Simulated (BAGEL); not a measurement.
**Si2H6O (disiloxane): RI-MP2/cc-pVDZ (density fitting with cc-pvqz-jkfit)**

Aim: the energy change on altering one bond length of Si2H6O (disiloxane) at RI-MP2/cc-pVDZ (density fitting with cc-pvqz-jkfit), from 2 runs. 

The results are computed with BAGEL 1.2.2.

4 further runs of the same task are left out: 1 that didn't finish, 3 set aside as unsound or not needed.

### Step 1. Starting point

Si2H6O: 9 atoms, total charge 0, spin state singlet. As SMILES, `[SiH3]O[SiH3]`. The shape is that of a PBE0-D4/def2-TZVP optimisation.

Bond lengths: Si1–O2 1.634 Å, O2–Si3 1.634 Å, Si1–H4 1.487 Å, Si1–H5 1.483 Å, Si1–H6 1.487 Å, Si3–H7 1.483 Å, Si3–H8 1.486 Å, Si3–H9 1.487 Å. Some angles: Si1–O2–Si3 147.2°, O2–Si1–H4 110.2°, O2–Si1–H5 108.3°, O2–Si1–H6 110.2°, O2–Si3–H7 108.3°, O2–Si3–H8 110.2°, O2–Si3–H9 110.2°, H4–Si1–H5 109.6°, H4–Si1–H6 109.0°, H5–Si1–H6 109.6°.

### Step 2. A single-point energy at RI-MP2/cc-pVDZ (density fitting with cc-pvqz-jkfit)

Contents of input.json:

```json
{ "bagel": [

{
  "title": "molecule",
  "basis": "cc-pvdz.json",
  "df_basis": "cc-pvqz-jkfit",
  "angstrom": true,
  "geometry": [
    { "atom": "Si", "xyz": [   -0.710290,    1.052660,   -0.919520 ] },
    { "atom": "O", "xyz": [    0.425550,    0.090990,   -0.245380 ] },
    { "atom": "Si", "xyz": [    0.775570,   -1.038810,    0.881750 ] },
    { "atom": "H", "xyz": [   -1.787270,    0.226580,   -1.525660 ] },
    { "atom": "H", "xyz": [   -0.060640,    1.872420,   -1.970220 ] },
    { "atom": "H", "xyz": [   -1.306170,    1.942760,    0.111330 ] },
    { "atom": "H", "xyz": [    2.224270,   -1.343130,    0.800010 ] },
    { "atom": "H", "xyz": [   -0.009310,   -2.275600,    0.628780 ] },
    { "atom": "H", "xyz": [    0.448290,   -0.527870,    2.238910 ] }
  ]
},
{ "title": "hf" },
{ "title": "mp2", "ncore": 11 }

]}
```

The basis set cc-pVDZ is read from a file made from the Basis Set Exchange's data (not shown).

Launch:

```console
$ BAGEL_NUM_THREADS=1 BAGEL input.json > input.out
```

Output:

```text
* using 1 threads per process

  ===============================================================
  ===============================================================

  *** Geometry ***

  { "atom" : "Si", "xyz" : [     -1.342254,      1.989239,     -1.737641 ] },
  { "atom" : "O", "xyz" : [      0.804173,      0.171946,     -0.463701 ] },
  { "atom" : "Si", "xyz" : [      1.465615,     -1.963066,      1.666266 ] },
  { "atom" : "H", "xyz" : [     -3.377451,      0.428174,     -2.883080 ] },
  { "atom" : "H", "xyz" : [     -0.114593,      3.538361,     -3.723176 ] },
  { "atom" : "H", "xyz" : [     -2.468304,      3.671284,      0.210383 ] },
  { "atom" : "H", "xyz" : [      4.203261,     -2.538148,      1.511800 ] },
  { "atom" : "H", "xyz" : [     -0.017593,     -4.300261,      1.188222 ] },
  { "atom" : "H", "xyz" : [      0.847145,     -0.997530,      4.230927 ] },

  Number of auxiliary basis functions:      708

  Since a DF basis is specified, we compute 2- and 3-index integrals:
    o Being stored without compression. Storage requirement is 0.036 GB

  Number of basis functions:       80
  Number of electrons      :       42

    * METHOD: MOLECULE                             0.50

  *** RHF ***

  === Nuclear Repulsion ===
   159.4190289147

      * DIIS with orbital gradients will be used.

  === RHF iteration (cc-pvdz.json) ===
      0       -656.08742179          0.01514662           0.11
      1       -656.19672959          0.01209416           0.11
      2       -656.28378750          0.00131105           0.12
      3       -656.28521526          0.00014895           0.11
      4       -656.28523117          0.00003128           0.11
      5       -656.28523184          0.00000415           0.11
      6       -656.28523186          0.00000082           0.12
      7       -656.28523186          0.00000015           0.11
      8       -656.28523186          0.00000004           0.12
      9       -656.28523186          0.00000002           0.11
     10       -656.28523186          0.00000000           0.11
    * SCF iteration converged.

    * Permanent dipole moment:
           (    0.149185,     0.031574,    -0.086367) a.u.

    * METHOD: HF                                   1.45

  *** RHF ***

  === Nuclear Repulsion ===
   159.4190289147

      * DIIS with orbital gradients will be used.

  === RHF iteration (cc-pvdz.json) ===
      0       -656.28523186          0.00000000           0.11
    * SCF iteration converged.

    * Permanent dipole moment:
           (    0.149185,     0.031574,    -0.086367) a.u.

  === DF-MP2 calculation ===

    * freezing 11 orbitals
    * 3-index integral transformation done
    * assembly done

      MP2 correlation energy:   -0.3883184500      0.05

      MP2 total energy:       -656.6735503072

    * METHOD: MP2                                  0.29

  ===============================================================
```

Run time: 2.4 s. Hardware: 1 thread of Arm Neoverse V2, shared host.

### Step 3. The distorted shape at the same level

Contents of calc.json:

```json
{ "bagel" : [

{
  "title" : "molecule",
  "basis" : "cc-pvdz.json",
  "df_basis" : "cc-pvqz-jkfit",
  "angstrom" : true,
  "geometry" : [
    { "atom" : "Si", "xyz" : [      -0.880661,       1.196907,      -1.020638 ] },
    { "atom" : "O", "xyz" : [       0.425550,       0.090990,      -0.245380 ] },
    { "atom" : "Si", "xyz" : [       0.775570,      -1.038810,       0.881750 ] },
    { "atom" : "H", "xyz" : [      -1.957641,       0.370827,      -1.626778 ] },
    { "atom" : "H", "xyz" : [      -0.231011,       2.016667,      -2.071338 ] },
    { "atom" : "H", "xyz" : [      -1.476541,       2.087007,       0.010212 ] },
    { "atom" : "H", "xyz" : [       2.224270,      -1.343130,       0.800010 ] },
    { "atom" : "H", "xyz" : [      -0.009310,      -2.275600,       0.628780 ] },
    { "atom" : "H", "xyz" : [       0.448290,      -0.527870,       2.238910 ] }
  ]
},

{
  "title" : "hf"
},

{
  "title" : "mp2",
  "ncore" : 11
}

]}
```

The basis set cc-pVDZ is read from a file made from the Basis Set Exchange's data (not shown).

Launch:

```console
$ BAGEL_NUM_THREADS=1 BAGEL calc.json > calc.out
```

Output:

```text
* using 1 threads per process

  ===============================================================
  ===============================================================

  *** Geometry ***

  { "atom" : "Si", "xyz" : [     -1.664208,      2.261826,     -1.928726 ] },
  { "atom" : "O", "xyz" : [      0.804173,      0.171946,     -0.463701 ] },
  { "atom" : "Si", "xyz" : [      1.465615,     -1.963066,      1.666266 ] },
  { "atom" : "H", "xyz" : [     -3.699405,      0.700761,     -3.074165 ] },
  { "atom" : "H", "xyz" : [     -0.436548,      3.810948,     -3.914262 ] },
  { "atom" : "H", "xyz" : [     -2.790258,      3.943872,      0.019298 ] },
  { "atom" : "H", "xyz" : [      4.203261,     -2.538148,      1.511800 ] },
  { "atom" : "H", "xyz" : [     -0.017593,     -4.300261,      1.188222 ] },
  { "atom" : "H", "xyz" : [      0.847145,     -0.997530,      4.230927 ] },

  Number of auxiliary basis functions:      708

  Since a DF basis is specified, we compute 2- and 3-index integrals:
    o Being stored without compression. Storage requirement is 0.036 GB

  Number of basis functions:       80
  Number of electrons      :       42

    * METHOD: MOLECULE                             0.50

  *** RHF ***

  === Nuclear Repulsion ===
   151.3241390514

      * DIIS with orbital gradients will be used.

  === RHF iteration (cc-pvdz.json) ===
      0       -656.06136217          0.01553292           0.12
      1       -656.15657533          0.01338319           0.11
      2       -656.26417348          0.00134592           0.11
      3       -656.26573203          0.00016227           0.11
      4       -656.26575176          0.00003472           0.11
      5       -656.26575277          0.00000680           0.11
      6       -656.26575283          0.00000215           0.11
      7       -656.26575284          0.00000067           0.12
      8       -656.26575284          0.00000015           0.11
      9       -656.26575284          0.00000005           0.11
     10       -656.26575284          0.00000002           0.11
     11       -656.26575284          0.00000001           0.11
    * SCF iteration converged.

    * Permanent dipole moment:
           (    0.532388,    -0.362709,     0.218094) a.u.

    * METHOD: HF                                   1.55

  *** RHF ***

  === Nuclear Repulsion ===
   151.3241390514

      * DIIS with orbital gradients will be used.

  === RHF iteration (cc-pvdz.json) ===
      0       -656.26575284          0.00000000           0.11
    * SCF iteration converged.

    * Permanent dipole moment:
           (    0.532389,    -0.362709,     0.218094) a.u.

  === DF-MP2 calculation ===

    * freezing 11 orbitals
    * 3-index integral transformation done
    * assembly done

      MP2 correlation energy:   -0.3935567028      0.05

      MP2 total energy:       -656.6593095449

    * METHOD: MP2                                  0.29

  ===============================================================
```

It took 2.5 s on 1 thread of Arm Neoverse V2, shared host.

### Step 4. Summary of results

At RI-MP2/cc-pVDZ (density fitting with cc-pvqz-jkfit), 11 core orbitals frozen:

| quantity | value |
| --- | --- |
| first shape: total energy | -656.67355 Eh |
| first shape: correlation energy (11 core orbitals frozen) | -388.3 mEh |
| distorted shape: total energy | -656.65931 Eh |
| distorted shape: correlation energy (11 core orbitals frozen) | -393.6 mEh |
| energy change with the Si1–O2 bond stretched from 1.634 to 1.879 Å | 0.388 eV |

In words: With the Si1–O2 bond stretched from 1.634 to 1.879 Å the energy rises by 0.39 eV (8.9 kcal/mol). The first shape isn't relaxed at this level, so the change isn't measured from a minimum.
